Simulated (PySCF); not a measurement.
Some computed properties have been withheld. Give your best values.

Species: C4H9NO.
Geometry (GFN2-xTB, Å), atoms numbered from 1 in this order:
```xyz
15
C4H9NO angstrom
C     -2.184   -0.205    0.236
C     -1.202   -0.046   -0.920
N      0.155   -0.332   -0.513
C      1.128    0.608   -0.472
C      2.450    0.081    0.053
O      0.957    1.751   -0.833
H     -2.175   -1.227    0.611
H     -1.920    0.467    1.049
H     -3.191    0.031   -0.097
H     -1.201    0.985   -1.280
H     -1.482   -0.711   -1.744
H      0.345   -1.256   -0.159
H      2.333   -0.271    1.075
H      2.796   -0.744   -0.566
H      3.186    0.879    0.031
```

```csv
property,level,value
point group of the GFN2-xTB geometry,GFN2-xTB,?
"rotational constants A, B, C of the GFN2-xTB geometry",GFN2-xTB,?
dipole moment,PBE0/def2-SVPD,3.86 D
HOMO energy,PBE0/def2-SVPD,?
LUMO energy,PBE0/def2-SVPD,0.43 eV
lowest singlet excitation,TDDFT PBE0/def2-SVPD,"5.84 eV (212 nm, f = 0.001)"
strongest line among the 8 lowest singlet transitions,TDDFT PBE0/def2-SVPD,?
lowest triplet excitation (Tamm–Dancoff),TDA PBE0/def2-SVPD,5.33 eV
static isotropic polarisability,PBE0/def2-SVPD,?
electronic spatial extent ⟨r²⟩ about the centre of nuclear charge,PBE0/def2-SVPD,?
core binding energies,"ΔSCF SCAN, pcX-2 on the ionised atom, pcseg-1 elsewhere, spin-free X2C","C1s 290.8 (C1), C1s 290.9 (C5), C1s 291.7 (C2), C1s 293.4 (C4), N1s 405.6 (N3), O1s 536.7 (O6) eV"
```

Electronic properties: PySCF, gas phase, density fitting.

(1) What is the electronic spatial extent ⟨r²⟩ about the centre of nuclear charge?

(2) The static isotropic polarisability?

(3) Give the point group of the GFN2-xTB geometry.

(4) Give the strongest line among the 8 lowest singlet transitions.

(5) The HOMO energy?

(6) The rotational constants A, B, C of the GFN2-xTB geometry?

## Answers

(1) 722 bohr².

(2) 61.9 au.

(3) C1.

(4) S4 at 7.14 eV (174 nm, f = 0.193).

(5) -7.30 eV.

(6) 7.520, 2.072, 1.814 GHz.

In wavenumbers S1 is 47100 cm⁻¹ (1 eV = 8065.54 cm⁻¹). The largest Löwdin shares of the HOMO are 0.67 on O6, 0.10 on C4, 0.09 on C5 and 0.07 on N3. The vertical singlet–triplet gap S1 − T1 is 0.51 eV (TDDFT singlet less Tamm–Dancoff triplet; S1: HOMO→LUMO+1, weight 0.80; T1: HOMO→LUMO+1, weight 0.81). The rotational constants make it an asymmetric top with κ = (2B − A − C)/(A − C) = -0.91, nearer the prolate limit (−1). The polarisability is 9.17 Å³ as a volume (1 au = 0.148185 Å³), or 1.29 au for each of the 48 electrons.

For the core-ionisation job (SCAN ΔSCF), hardware: one thread of an Arm Neoverse V1, on a shared host. Cost: 60 s wall.

One conformer stands for the species.
